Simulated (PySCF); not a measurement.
Compound: C₅H₁₂P (charge -1).
Atom-mapped SMILES: `[CH3:1][C:2]([CH3:3])([CH3:4])[CH2:5][PH-:6]` (hydrogens: H7, H8, H9 on C1; H10, H11, H12 on C3; H13, H14, H15 on C4; H16, H17 on C5; H18 on P6)

The same species was optimised twice, with GFN2-xTB and with PBE0-D3(BJ)/def2-SVP (PySCF), and the same property calculations (PySCF, gas phase) were run on both structures.

```csv
coordinate,GFN2-xTB,PBE0-D3(BJ)/def2-SVP,change
C5–P6 (Å),1.872,1.893,+0.021
C2–C5 (Å),1.537,1.556,+0.019
C1–C2 (Å),1.534,1.530,-0.004
C2–C4 (Å),1.526,1.527,+0.001
C2–C3 (Å),1.526,1.527,+0.001
C2–C5–P6 (°),117.4,119.1,+1.7
C3–C2–C5 (°),110.1,109.3,-0.8
C1–C2–C3 (°),109.5,109.9,+0.4
C1–C2–C5 (°),109.1,109.5,+0.4
C1–C2–C4 (°),109.7,110.0,+0.3
C3–C2–C4 (°),109.2,109.0,-0.2
C4–C2–C5 (°),109.1,109.1,0.0
C1–C2–C5–P6 (°),180,180,0
```

Rotational constants: A = 4417, B = 1686, C = 1678 MHz (GFN2-xTB) against A = 4386, B = 1640, C = 1634 MHz (PBE0-D3(BJ)/def2-SVP).

On the GFN2-xTB structure: HOMO (eV) 1.20 [PBE0/pcSseg-1]; LUMO (eV) 4.98 [PBE0/pcSseg-1]; GIAO shielding of C1/C3/C4 (mean) (ppm) 155.6 [PBE0/pcSseg-1]; GIAO shielding of C2 (ppm) 153.7 [PBE0/pcSseg-1]; GIAO shielding of C5 (ppm) 145.8 [PBE0/pcSseg-1]; GIAO shielding of P6 (ppm) 538.2 [PBE0/pcSseg-1].

Question: What do these properties become on the PBE0-D3(BJ)/def2-SVP structure?

Answer: 
| property | level | on GFN2-xTB | on PBE0-D3(BJ)/def2-SVP | change |
| --- | --- | --- | --- | --- |
| HOMO (eV) | PBE0/pcSseg-1 | 1.20 | 1.09 | -0.11 |
| LUMO (eV) | PBE0/pcSseg-1 | 4.98 | 4.90 | -0.08 |
| energy, GFN2-xTB geometry as zero (kcal/mol) | PBE0/pcSseg-1 | 0.0 | -2.9 | -2.9 |
| GIAO shielding of C1/C3/C4 (mean) (ppm) | PBE0/pcSseg-1 | 155.6 | 152.8 | -2.8 |
| GIAO shielding of C2 (ppm) | PBE0/pcSseg-1 | 153.7 | 152.9 | -0.8 |
| GIAO shielding of C5 (ppm) | PBE0/pcSseg-1 | 145.8 | 140.2 | -5.6 |
| GIAO shielding of P6 (ppm) | PBE0/pcSseg-1 | 538.2 | 498.0 | -40.2 |

The heavy atoms differ by 0.023 Å rms after alignment. Among bonds between heavy atoms C5–P6 changes most (+0.021 Å). Changes are differences of the printed values. Neither structure is proved a minimum here. Isolated species at its PBE0-D3(BJ)/def2-SVP geometry (one conformer only). The geometry's basis has no diffuse functions, a weakness for an anion.

Shape of the structure used: `[CH3:1][C:2]([CH3:3])([CH3:4])[CH2:5][PH-:6]`: C1–C2–C5–P6 180°, H–P6–C5–C2 83°.

Wall-clock times with 18 atoms in the input: PBE0-D3(BJ)/def2-SVP geometry optimisation, 31 s; PBE0/pcSseg-1 NMR shielding (2 runs), 22 to 77 s each. They ran on one thread of Intel Xeon 6975P-C (where recorded). This isn't a like-for-like benchmark. Some hosts were shared with other jobs, which can slow a run.
